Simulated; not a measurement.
Input file:

```yaml
crystal:
  periodic: [false, false, false]
  atoms:
    - {symbol: Si, position_ang: [0.000000, 0.000000, 0.000000]}
    - {symbol: As, position_ang: [0.000000, 0.000000, 2.453600]}
basis:
  gaussian: {orbitals: cc-pVDZ}
total_charge: 1
magnetization: {spin_polarized: false, initial_magnetization: 4}
correlation: {method: fic_mrcisd_q, electrons: all, active_space: {window: {electrons: 6, orbitals: 6}, states: [{multiplicity: 5, irrep: E1u, weights: [1]}]}}
scf: {omitted_lower_state_checks: [cluster_reference]}
```

```sh
$ dft run in.yaml --threads 1 --pin off --events-out ev --progress --plain --max-ram 2393MiB
```

How does this run end?

Stopped by an error. The input was made wrong on purpose (irrep not in the group), so the run isn't a sound calculation of what was asked.
```
these checks for a lower state are left out or cut short: cluster_reference
850 factors; integrals over basis functions are off by at most 1.5e-7 eV
mean field evaluation 1: about -68646.9406 eV, gradient 5.3e0 eV
mean field evaluation 2: about -68647.0488 eV, gradient 5.3e0 eV
mean field evaluation 4: about -68647.4178 eV, gradient 6.3e-1 eV
mean field evaluation 8: about -68647.4270 eV, gradient 5.2e-3 eV
mean field evaluation 16: about -68646.6224 eV, gradient 5.9e0 eV
mean field evaluation 32: about -68647.4270 eV, gradient 7.9e-2 eV
mean field -68647.42704693 eV, -2522.7464130775 hartree, gradient 5.8e-6 eV, S^2 6.000000; 3 other end points of the search recorded, 0 dependent functions left out
reference -68647.42704693 eV, -2522.7464130775 hartree; 25, 21 occupied and 20, 24 virtual orbitals, 850 factors
Error: the irrep E1u is not accepted for these orbitals, which take A1, B1, B2, A2, or 1 to 4
```

The calculation behind this (2 atoms in its input) lasted 1.6 s of wall time on one thread of Arm Neoverse V1. The host was shared, so the time is rough. The program was a development build.
